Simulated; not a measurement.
Species: NO, charge 0, multiplicity 2. 
Coordinates optimised at B3LYP-D3(BJ)/def2-TZVP:
```xyz
2

N      0.0000     0.0000    -0.6106
O      0.0000     0.0000     0.5343
```
Charge 0, spin multiplicity 2.

Atomisation energy built up term by term with the program (kcal/mol; UHF references for open shells; valence terms freeze the core; atomic spin-orbit terms are left out). CBS(X,Y): correlation extrapolated as X^-3; Hartree-Fock from the larger set (for Q and 5 zeta extrapolated as (X+1)exp(-9√X)).

```tsv
term	basis	kcal/mol
Hartree-Fock	CBS(cc-pVQZ,cc-pV5Z)	54.15
CCSD correlation	CBS(cc-pVQZ,cc-pV5Z)	___
(T)	CBS(cc-pVQZ,cc-pV5Z)	___
CCSDT - CCSD(T)	cc-pVDZ	0.19
(Q)	cc-pVDZ	0.85
core correlation	cc-pwCVTZ	0.59
scalar relativity (X2C)	cc-pVTZ-DK against cc-pVTZ	-0.19
sum: De		___
```

Q: Some entries are withheld; supply them.

A: 
- CCSD correlation, kcal/mol: 88.39
- (T), kcal/mol: 9.02
- sum: De, kcal/mol: 153.0
